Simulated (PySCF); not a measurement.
# H2S2: NEVPT2(14,10)/STO-3G

What is the energy change on altering one bond length of H2S2 at NEVPT2(14,10)/STO-3G? Input form: a Python script.

Program for the calculation: PySCF 2.14.0.

8 further runs of the same task are left out: 8 set aside as unsound or not needed.

**1. The molecule**

H2S2 has 4 atoms, charge 0, and is taken as a singlet. The shape is that of a GFN2-xTB optimisation.

Bond lengths: S1–S2 2.045 Å, S1–H3 1.340 Å, S2–H4 1.340 Å. Angles: S1–S2–H4 98.2°, S2–S1–H3 98.1°.

**2. A single-point energy at NEVPT2(14,10)/STO-3G**

File job.py:

```python
import numpy
from pyscf import gto, scf, mp, mcscf, mrpt

mol = gto.M(
    atom='''
S     -0.427380    -0.511820    -0.893940
S     -0.422510     0.717510     0.740680
H      0.706880    -0.077850    -1.459730
H      0.143010    -0.127830     1.612990
''',
    basis='sto-3g',
    spin=0,
    max_memory=1860,
    verbose=4,
)

mf = scf.RHF(mol)
mf.conv_tol = 1e-10
mf.kernel()
if not mf.converged:
    mf = mf.newton().run(mf.mo_coeff, mf.mo_occ)

pt = mp.MP2(scf.addons.convert_to_uhf(mf)).run()
noons, natorbs = mcscf.addons.make_natural_orbitals(pt)
print('natural occupations', numpy.round(noons[:40], 4))
cas = mcscf.CASSCF(mf, 10, 14)
cas.fix_spin_(ss=0.0)
cas.natorb = True
cas.kernel(natorbs)
e_pt2 = mrpt.NEVPT(cas).kernel()
energy = cas.e_tot + e_pt2
print('E(%s) = %.9f' % ('NEVPT2', energy))
```

On the command line:

```sh
$ OMP_NUM_THREADS=1 python job.py
```

The log of the run:

```text
PySCF version 2.14.0

[INPUT] num. atoms = 4
[INPUT] num. electrons = 34
[INPUT] charge = 0
[INPUT] spin (= nelec alpha-beta = 2S) = 0
[INPUT] symmetry False subgroup None
[INPUT] Mole.unit = angstrom
[INPUT] Symbol           X                Y                Z      unit          X                Y                Z       unit  Magmom
[INPUT]  1 S     -0.427380000000  -0.511820000000  -0.893940000000 AA   -0.807631151117  -0.967199625075  -1.689301771794 Bohr   0.0
[INPUT]  2 S     -0.422510000000   0.717510000000   0.740680000000 AA   -0.798428184890   1.355897391637   1.399682345943 Bohr   0.0
[INPUT]  3 H      0.706880000000  -0.077850000000  -1.459730000000 AA    1.335809602933  -0.147115178797  -2.758489915811 Bohr   0.0
[INPUT]  4 H      0.143010000000  -0.127830000000   1.612990000000 AA    0.270249733074  -0.241563690503   3.048109341662 Bohr   0.0

nuclear repulsion = 85.5583699658017
number of shells = 12
number of NR pGTOs = 60
number of NR cGTOs = 20
basis = sto-3g
ecp = {}

******** <class 'pyscf.scf.hf.RHF'> ********
method = RHF
initial guess = minao
damping factor = 0
level_shift factor = 0
DIIS = <class 'pyscf.scf.diis.CDIIS'>
diis_start_cycle = 1
diis_space = 8
diis_damp = 0
SCF conv_tol = 1e-10
SCF conv_tol_grad = None
SCF max_cycles = 50
direct_scf = True
direct_scf_tol = 1e-13
Set gradient conv threshold to 1e-05
Initial guess from minao.
init E= -787.034249887016
  HOMO = -0.238132952649826  LUMO = 0.13078998805424  gap/eV = 10.03890
cycle= 1 E= -787.468915854383  delta_E= -0.435  |g|= 0.207  |ddm|= 2.59
  HOMO = -0.244348955251198  LUMO = 0.373017659045637  gap/eV = 16.79940
cycle= 2 E= -787.490366982239  delta_E= -0.0215  |g|= 0.0233  |ddm|= 0.419
  HOMO = -0.270494493237824  LUMO = 0.342383608945499  gap/eV = 16.67726
cycle= 3 E= -787.490671998875  delta_E= -0.000305  |g|= 0.00379  |ddm|= 0.0484
  HOMO = -0.270045364924717  LUMO = 0.342993831515962  gap/eV = 16.68165
cycle= 4 E= -787.490681608233  delta_E= -9.61e-06  |g|= 0.000497  |ddm|= 0.0103
  HOMO = -0.269959991694729  LUMO = 0.343125786527855  gap/eV = 16.68291
cycle= 5 E= -787.490681862249  delta_E= -2.54e-07  |g|= 0.000132  |ddm|= 0.00188
  HOMO = -0.269971235045094  LUMO = 0.343118079549596  gap/eV = 16.68301
cycle= 6 E= -787.490681886173  delta_E= -2.39e-08  |g|= 2.88e-05  |ddm|= 0.0007
  HOMO = -0.269969825983278  LUMO = 0.343118400217822  gap/eV = 16.68298
cycle= 7 E= -787.490681887483  delta_E= -1.31e-09  |g|= 4.33e-06  |ddm|= 0.000192
  HOMO = -0.269969812010967  LUMO = 0.343118384428118  gap/eV = 16.68298
cycle= 8 E= -787.490681887508  delta_E= -2.55e-11  |g|= 7.92e-07  |ddm|= 2.4e-05
  HOMO = -0.269969842729298  LUMO = 0.343118355189448  gap/eV = 16.68298
Extra cycle  E= -787.490681887508  delta_E= 6.82e-13  |g|= 3.41e-07  |ddm|= 2.41e-06
converged SCF energy = -787.490681887508

******** <class 'pyscf.mp.ump2.UMP2'> ********
nocc = (np.int64(17), np.int64(17)), nmo = (20, 20)
E(UMP2) = -787.539178507213  E_corr = -0.048496619705076
E(SCS-UMP2) = -787.547113797926  E_corr = -0.0564319104187739
E_corr(same-spin) = -0.00203542295459681
E_corr(oppo-spin) = -0.0464611967504792
natural occupations [2.     2.     2.     2.     2.     2.     2.     2.     2.     2.
 1.9986 1.9984 1.9979 1.9969 1.987  1.987  1.9817 0.0223 0.0153 0.015 ]

******** <class 'pyscf.mcscf.mc1step.CASSCF'> ********
CAS (7e+7e, 10o), ncore = 10, nvir = 0
max_cycle_macro = 50
max_cycle_micro = 4
conv_tol = 1e-07
conv_tol_grad = None
orbital rotation max_stepsize = 0.02
orbital rotation threshold for CI restart = 0.01
augmented hessian ah_max_cycle = 30
augmented hessian ah_conv_tol = 1e-12
augmented hessian ah_linear dependence = 1e-14
augmented hessian ah_level shift = 1e-08
augmented hessian ah_start_tol = 2.5
augmented hessian ah_start_cycle = 3
augmented hessian ah_grad_trust_region = 3
kf_trust_region = 3
kf_interval = 4
ci_response_space = 4
ci_grad_trust_region = 3
with_dep4 0
natorb = True
canonicalization = True
sorting_mo_energy = False
ao2mo_level = 2
internal_rotation = False
******** <class 'pyscf.fci.addons.SpinPenaltyFCISolver'> ********
max. cycles = 50
conv_tol = 1e-08
davidson only = True
linear dependence = 1e-12
level shift = 0.001
max iter space = 12
nroots = 1
pspace_size = 400
spin = None
CASCI E = -787.559535602890  S^2 = 0.0000000
Set conv_tol_grad to 0.000316228
macro iter   1 ( 14 JK    4 micro), CASSCF E = -787.559549736338  dE = -1.41334488e-05  S^2 = 0.0000000
               |grad[o]|=0.0113  |grad[c]|=0.00354  |ddm|=0.000941  |maxRot[o]|=0.0306
macro iter   2 (  6 JK    2 micro), CASSCF E = -787.559577610049  dE = -2.78737111e-05  S^2 = 0.0000000
               |grad[o]|=0.00079  |grad[c]|=0.00146  |ddm|=0.000275  |maxRot[o]|=0.024
macro iter   3 (  3 JK    1 micro), CASSCF E = -787.559577626612  dE = -1.65623533e-08  S^2 = 0.0000000
               |grad[o]|=0.000359  |grad[c]|=4.69e-05  |ddm|=2.14e-05  |maxRot[o]|=0.000175
macro iter   4 (  1 JK    1 micro), CASSCF E = -787.559577626695  dE = -8.28777047e-11  S^2 = 0.0000000
               |grad[o]|=2.1e-05  |grad[c]|=1.39e-05  |ddm|=    0  |maxRot[o]|=    0
1-step CASSCF converged in   4 macro ( 24 JK   8 micro) steps
CASSCF canonicalization
Natural occ [1.99820805 1.99757165 1.9971181  1.99571504 1.96986504 1.96922271
 1.95907716 0.04634258 0.03356578 0.0333139 ]
Natural orbital (expansion on meta-Lowdin AOs) in CAS space
               #1        #2        #3        #4        #5
0 S 1s          -0.00036  -0.00018   0.00052   0.00082  -0.00005
0 S 2s          -0.00345  -0.00347  -0.00413  -0.00413  -0.00152
0 S 3s          -0.55055  -0.27492   0.40698   0.59985  -0.03276
0 S 2px         -0.00317  -0.00892  -0.01815  -0.00701  -0.01227
0 S 2py          0.00436  -0.00570  -0.00755  -0.00992  -0.00387
0 S 2pz          0.00602   0.00982  -0.00152  -0.00003   0.00320
0 S 3px          0.31013  -0.22497   0.31496  -0.20240   0.47327
0 S 3py         -0.25392   0.52341  -0.35152   0.09119   0.18100
0 S 3pz          0.14775  -0.30679   0.32350  -0.26370  -0.10520
1 S 1s          -0.00036   0.00018   0.00052  -0.00082   0.00005
1 S 2s          -0.00345   0.00345  -0.00414   0.00414   0.00150
1 S 3s          -0.55062   0.27702   0.40475  -0.60033   0.03190
1 S 2px         -0.00260   0.00162  -0.01225   0.00146   0.00739
1 S 2py         -0.00297  -0.00819   0.01494  -0.01199  -0.00849
1 S 2pz         -0.00708   0.01172  -0.00401   0.00151   0.00666
1 S 3px          0.42045   0.52315   0.52345   0.29484  -0.27689
1 S 3py          0.07686   0.34287   0.14598  -0.03022   0.35725
1 S 3pz         -0.01684  -0.17385  -0.17225  -0.17398  -0.23742
2 H 1s          -0.11853  -0.05925   0.09340   0.14576   0.48756
3 H 1s          -0.11853   0.05976   0.09279  -0.14583  -0.48100
               #6        #7        #8        #9        #10
0 S 1s           0.00009  -0.00006   0.00045  -0.00043   0.00057
0 S 2s           0.00102  -0.00129  -0.00635   0.00592  -0.00772
0 S 3s           0.05039  -0.03115   0.15213  -0.16207   0.20369
0 S 2px          0.00992  -0.00017   0.00163   0.01084  -0.01292
0 S 2py          0.00691  -0.01113  -0.01042   0.00522  -0.00583
0 S 2pz         -0.00482  -0.01386  -0.01501  -0.00685   0.00256
0 S 3px         -0.39634   0.02558  -0.06883  -0.36450   0.43926
0 S 3py         -0.27269   0.45294   0.38787  -0.17358   0.19042
0 S 3pz          0.16793   0.53267   0.56432   0.24437  -0.08956
1 S 1s           0.00009  -0.00006  -0.00045  -0.00047  -0.00054
1 S 2s           0.00104  -0.00129   0.00637   0.00640   0.00730
1 S 3s           0.05078  -0.03106  -0.15256  -0.17492  -0.19246
1 S 2px          0.00371   0.00024  -0.00104   0.00494   0.00701
1 S 2py         -0.01030   0.01113  -0.00980  -0.00959  -0.01012
1 S 2pz          0.00734   0.01385  -0.01547   0.01004   0.00555
1 S 3px         -0.15743  -0.00452   0.04374  -0.16264  -0.24127
1 S 3py          0.41095  -0.45881   0.36157   0.31954   0.33727
1 S 3pz         -0.27023  -0.52829   0.58356  -0.35114  -0.19104
2 H 1s          -0.48048  -0.09578   0.05543   0.46716  -0.50337
3 H 1s          -0.48718  -0.09531  -0.05424   0.49985   0.47105
<CAS-nat-orb|mo-hf>  11     11      -0.74350657
<CAS-nat-orb|mo-hf>  11     15       0.47595587
<CAS-nat-orb|mo-hf>  12     14       0.52444215
<CAS-nat-orb|mo-hf>  12     17       0.78490976
<CAS-nat-orb|mo-hf>  13     11       0.59287009
<CAS-nat-orb|mo-hf>  13     16      -0.75529881
<CAS-nat-orb|mo-hf>  14     12      -0.83623352
<CAS-nat-orb|mo-hf>  14     17       0.50007052
<CAS-nat-orb|mo-hf>  15     12      -0.43826523
<CAS-nat-orb|mo-hf>  15     14       0.82112401
<CAS-nat-orb|mo-hf>  16     13      -0.82541852
<CAS-nat-orb|mo-hf>  16     16      -0.42685709
<CAS-nat-orb|mo-hf>  17     13      -0.47722463
<CAS-nat-orb|mo-hf>  17     15       0.80051126
<CAS-nat-orb|mo-hf>  18     18       0.99341557
<CAS-nat-orb|mo-hf>  19     20       0.99910725
<CAS-nat-orb|mo-hf>  20     19       0.99261003
CASSCF energy = -787.559577626695
CASCI E = -787.559577626695  E(CI) = -37.4351080643985  S^2 = 0.0000000

******** <class 'pyscf.mrpt.nevpt2.NEVPT'> ********
NEVPT2 (7e+7e, 10o), ncore = 10, nvir = 0
root = 0
Natural occ [1.99820805 1.99757165 1.9971181  1.99571504 1.96986504 1.96922271
 1.95907716 0.04634258 0.03356578 0.0333139 ]
Natural orbital (expansion on meta-Lowdin AOs) in CAS space
               #1        #2        #3        #4        #5
0 S 1s          -0.00036  -0.00018   0.00052   0.00082  -0.00005
0 S 2s          -0.00345  -0.00347  -0.00413  -0.00413  -0.00152
0 S 3s          -0.55055  -0.27492   0.40698   0.59985  -0.03276
0 S 2px         -0.00317  -0.00892  -0.01815  -0.00701  -0.01227
0 S 2py          0.00436  -0.00570  -0.00755  -0.00992  -0.00387
0 S 2pz          0.00602   0.00982  -0.00152  -0.00003   0.00320
0 S 3px          0.31013  -0.22497   0.31496  -0.20240   0.47327
0 S 3py         -0.25392   0.52341  -0.35152   0.09119   0.18100
0 S 3pz          0.14775  -0.30679   0.32350  -0.26370  -0.10520
1 S 1s          -0.00036   0.00018   0.00052  -0.00082   0.00005
1 S 2s          -0.00345   0.00345  -0.00414   0.00414   0.00150
1 S 3s          -0.55062   0.27702   0.40475  -0.60033   0.03190
1 S 2px         -0.00260   0.00162  -0.01225   0.00146   0.00739
1 S 2py         -0.00297  -0.00819   0.01494  -0.01199  -0.00849
1 S 2pz         -0.00708   0.01172  -0.00401   0.00151   0.00666
1 S 3px          0.42045   0.52315   0.52345   0.29484  -0.27689
1 S 3py          0.07686   0.34287   0.14598  -0.03022   0.35725
1 S 3pz         -0.01684  -0.17385  -0.17225  -0.17398  -0.23742
2 H 1s          -0.11853  -0.05925   0.09340   0.14576   0.48756
3 H 1s          -0.11853   0.05976   0.09279  -0.14583  -0.48100
               #6        #7        #8        #9        #10
0 S 1s           0.00009  -0.00006   0.00045  -0.00043   0.00057
0 S 2s           0.00102  -0.00129  -0.00635   0.00592  -0.00772
0 S 3s           0.05039  -0.03115   0.15213  -0.16207   0.20369
0 S 2px          0.00992  -0.00017   0.00163   0.01084  -0.01292
0 S 2py          0.00691  -0.01113  -0.01042   0.00522  -0.00583
0 S 2pz         -0.00482  -0.01386  -0.01501  -0.00685   0.00256
0 S 3px         -0.39634   0.02558  -0.06883  -0.36450   0.43926
0 S 3py         -0.27269   0.45294   0.38787  -0.17358   0.19042
0 S 3pz          0.16793   0.53267   0.56432   0.24437  -0.08956
1 S 1s           0.00009  -0.00006  -0.00045  -0.00047  -0.00054
1 S 2s           0.00104  -0.00129   0.00637   0.00640   0.00730
1 S 3s           0.05078  -0.03106  -0.15256  -0.17492  -0.19246
1 S 2px          0.00371   0.00024  -0.00104   0.00494   0.00701
1 S 2py         -0.01030   0.01113  -0.00980  -0.00959  -0.01012
1 S 2pz          0.00734   0.01385  -0.01547   0.01004   0.00555
1 S 3px         -0.15743  -0.00452   0.04374  -0.16264  -0.24127
1 S 3py          0.41095  -0.45881   0.36157   0.31954   0.33727
1 S 3pz         -0.27023  -0.52829   0.58356  -0.35114  -0.19104
2 H 1s          -0.48048  -0.09578   0.05543   0.46716  -0.50337
3 H 1s          -0.48718  -0.09531  -0.05424   0.49985   0.47105
<CAS-nat-orb|mo-hf>  11     11      -0.74350657
<CAS-nat-orb|mo-hf>  11     15       0.47595587
<CAS-nat-orb|mo-hf>  12     14       0.52444215
<CAS-nat-orb|mo-hf>  12     17       0.78490976
<CAS-nat-orb|mo-hf>  13     11       0.59287009
<CAS-nat-orb|mo-hf>  13     16      -0.75529881
<CAS-nat-orb|mo-hf>  14     12      -0.83623352
<CAS-nat-orb|mo-hf>  14     17       0.50007052
<CAS-nat-orb|mo-hf>  15     12      -0.43826523
<CAS-nat-orb|mo-hf>  15     14       0.82112401
<CAS-nat-orb|mo-hf>  16     13      -0.82541852
<CAS-nat-orb|mo-hf>  16     16      -0.42685709
<CAS-nat-orb|mo-hf>  17     13      -0.47722463
<CAS-nat-orb|mo-hf>  17     15       0.80051126
<CAS-nat-orb|mo-hf>  18     18       0.99341557
<CAS-nat-orb|mo-hf>  19     20       0.99910725
<CAS-nat-orb|mo-hf>  20     19       0.99261003
Sr    (-1)',   E = -0.00000000000000
Si    (+1)',   E = -0.00012424595025
Sijrs (0)  ,   E = 0.00000000000000
Sijr  (+1) ,   E = -0.00000000000000
Srsi  (-1) ,   E = -0.00000000000000
Srs   (-2) ,   E = 0.00000000000000
Sij   (+2) ,   E = -0.00071619311553
Sir   (0)' ,   E = -0.00000000000000
Nevpt2 Energy = -0.000840439065779
E(NEVPT2) = -787.560418066
```

Run time: 11 s. Hardware: 1 thread of Arm Neoverse V1, shared host; peak memory 0.16 GiB.

**3. The distorted shape, same level**

File calc.py:

```python
import numpy
from pyscf import gto, scf, mp, mcscf, mrpt

molecule = gto.M(
    atom=[
    ('S', (-0.879786, 0.164437, -1.591773)),
    ('S', (-0.874916, 1.393767, 0.042847)),
    ('H', (0.254474, 0.598407, -2.157563)),
    ('H', (0.143010, -0.127830, 1.612990)),
],
    verbose=3,
    max_memory=1860,
    basis='sto-3g',
    charge=0,
)

mf = molecule.RHF()
mf.conv_tol = 1e-10
mf.kernel()
if not mf.converged:
    mf = mf.newton().run(mf.mo_coeff, mf.mo_occ)

pt = mp.MP2(scf.addons.convert_to_uhf(mf)).run()
noons, natorbs = mcscf.addons.make_natural_orbitals(pt)
print('natural occupations', numpy.round(noons[:40], 4))
cas = mcscf.CASSCF(mf, 10, 14)
cas.fix_spin_(ss=0.0)
cas.natorb = True
cas.kernel(natorbs)
e_pt2 = mrpt.NEVPT(cas).kernel()
e_final = cas.e_tot + e_pt2
print('E = %.10f Eh' % e_final)
```

On the command line:

```sh
$ OMP_NUM_THREADS=1 python calc.py
```

The log of the run:

```text
converged SCF energy = -787.266586525054
E(UMP2) = -787.376060903026  E_corr = -0.109474377971791
E(SCS-UMP2) = -787.392713183441  E_corr = -0.126126658386714
natural occupations [2.     2.     2.     2.     2.     2.     2.     2.     2.     2.
 1.9982 1.9975 1.996  1.9915 1.9865 1.9738 1.8166 0.1941 0.0301 0.0159]
CASSCF energy = -787.443558838313
CASCI E = -787.443558838313  E(CI) = -35.9547263452049  S^2 = 0.0000000
Sr    (-1)',   E = -0.00000000000000
Si    (+1)',   E = -0.00009095154667
Sijrs (0)  ,   E = 0.00000000000000
Sijr  (+1) ,   E = -0.00000000000000
Srsi  (-1) ,   E = -0.00000000000000
Srs   (-2) ,   E = 0.00000000000000
Sij   (+2) ,   E = -0.00060438421277
Sir   (0)' ,   E = -0.00000000000000
Nevpt2 Energy = -0.000695335759436
E = -787.4442541741 Eh
```

Wall time 12 s (1 thread of Arm Neoverse V1, shared host); peak memory 0.16 GiB.

**4. Summary of results**

At NEVPT2(14,10)/STO-3G:

```
                                                         quantity          value
                                        first shape: total energy  -787.56042 Eh
                first shape: dipole moment (Hartree–Fock density)         1.08 D
                 first shape: HOMO energy (Hartree–Fock orbitals)       -7.35 eV
                 first shape: LUMO energy (Hartree–Fock orbitals)        9.34 eV
               first shape: HOMO–LUMO gap (Hartree–Fock orbitals)       16.68 eV
                                    distorted shape: total energy  -787.44425 Eh
            distorted shape: dipole moment (Hartree–Fock density)         1.10 D
             distorted shape: HOMO energy (Hartree–Fock orbitals)       -5.86 eV
             distorted shape: LUMO energy (Hartree–Fock orbitals)        3.08 eV
           distorted shape: HOMO–LUMO gap (Hartree–Fock orbitals)        8.93 eV
energy change with the S2–H4 bond stretched from 1.340 to 2.412 Å       3.161 eV
```

What this shows: With the S2–H4 bond stretched from 1.340 to 2.412 Å the energy rises by 3.16 eV (305 kJ/mol). The first shape isn't relaxed at this level, so the change isn't measured from a minimum. The minimal basis adds a large error of its own. Mulliken charges (distorted shape) of the mean-field density run from -0.09 on H4 to +0.06 on S2; they depend strongly on the basis.
